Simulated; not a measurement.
Input for the program: R-CCSD(T)/aug-cc-pVTZ on CH5N (SMILES CN).

Input:
```yaml
crystal:
  periodic: [false, false, false]
  atoms:
    - {symbol: C, position_ang: [-0.16183850, 0.74581251, 3.36498978]}
    - {symbol: N, position_ang: [0.07303548, -0.68857416, 3.20940084]}
    - {symbol: H, position_ang: [0.22557977, 1.07124101, 4.33177886]}
    - {symbol: H, position_ang: [-1.23650981, 0.93543199, 3.36761168]}
    - {symbol: H, position_ang: [0.28933845, 1.37897300, 2.58881868]}
    - {symbol: H, position_ang: [1.06508181, -0.89276420, 3.21696124]}
    - {symbol: H, position_ang: [-0.28608244, -1.01388700, 2.32028111]}
basis:
  gaussian:
    orbitals: aug-cc-pVTZ
magnetization: {spin_polarized: false}
correlation: {method: ccsd_t, electrons: outside_noble_gas}
scf: {lower_state_search: off}
```

Give the final energy of this run.

-95.7061 hartree (reference determinant -95.2555, T1 diagnostic 0.009).

How many basis functions does it have, and what does it roughly cost on one machine?

207 functions; roughly 4 core-minutes.
